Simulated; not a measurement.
in.yaml

```yaml
crystal:
  periodic: [false, false, false]
  atoms:
    - {symbol: Al, position_ang: [0.000000, -0.059359, -0.118619]}
    - {symbol: H, position_ang: [0.000001, -0.444152, 1.922431]}
    - {symbol: H, position_ang: [-0.000001, 2.151848, 1.922431]}
    - {symbol: H, position_ang: [-0.000001, 1.477576, -0.334770]}
    - {symbol: H, position_ang: [0.000001, -1.596294, -0.334771]}
basis:
  gaussian: {orbitals: cc-pVDZ}
total_charge: 1
correlation: {method: fic_mrcisd_q, electrons: outside_noble_gas, active_space: {window: {electrons: 2, orbitals: 6}}}
```

```sh
$ dft run in.yaml --threads 1 --pin off --events-out ev --progress --plain --max-ram 2393MiB
```

Output:

```
352 factors; integrals over basis functions are off by at most 1.5e-3 eV
mean field evaluation 1: about -6629.4839 eV, gradient 1.0e1 eV
mean field evaluation 2: about -6629.4846 eV, gradient 9.9e0 eV
mean field evaluation 4: about -6630.6508 eV, gradient 1.2e0 eV
mean field evaluation 8: about -6630.6708 eV, gradient 7.9e-4 eV
mean field evaluation 16: about -6629.6417 eV, gradient 5.9e0 eV
mean field -6630.67084240 eV, -243.6726590282 hartree, gradient 2.1e-6 eV, S^2 0.000000; 1 other end points of the search recorded, 0 dependent functions left out; unrestricted orbitals would lower it
reference -6630.67084240 eV, -243.6726590282 hartree; 8, 8 occupied and 30, 30 virtual orbitals, 352 factors
state -6633.63071531 eV, -243.7814323512 hartree
contracted CI cycle   1: correlation 0.00000000 eV, 0.0000000000 hartree, residual 9.87e0 eV
contracted CI cycle   2: correlation -1.83883567 eV, -0.0675759643 hartree, residual 2.06e0 eV
contracted CI cycle   3: correlation -1.92283676 eV, -0.0706629477 hartree, residual 7.49e-1 eV
contracted CI cycle   4: correlation -1.93460030 eV, -0.0710952495 hartree, residual 3.33e-1 eV
contracted CI cycle   5: correlation -1.93700029 eV, -0.0711834478 hartree, residual 1.35e-1 eV
contracted CI cycle   6: correlation -1.93740106 eV, -0.0711981756 hartree, residual 6.10e-2 eV
contracted CI cycle   7: correlation -1.93748316 eV, -0.0712011929 hartree, residual 2.71e-2 eV
contracted CI cycle   8: correlation -1.93749793 eV, -0.0712017357 hartree, residual 1.25e-2 eV
contracted CI cycle   9: correlation -1.93750114 eV, -0.0712018536 hartree, residual 5.34e-3 eV
contracted CI cycle  10: correlation -1.93750169 eV, -0.0712018737 hartree, residual 2.03e-3 eV
contracted CI cycle  11: correlation -1.93750178 eV, -0.0712018771 hartree, residual 9.28e-4 eV
state -6633.63071531 eV, -243.7814323512 hartree; corrected -6635.67307850 eV, -243.8564878143 hartree
WARN: 2 active orbitals are nearly empty or full. The corrections depend on them more than the energy does, and are more stable in an active space without them
Total energy: -6635.67307850 eV, -243.8564878143 hartree
```

Ran on 1 thread of Arm Neoverse V1, shared host: 2.8 s wall, 0.16 GiB peak host memory.
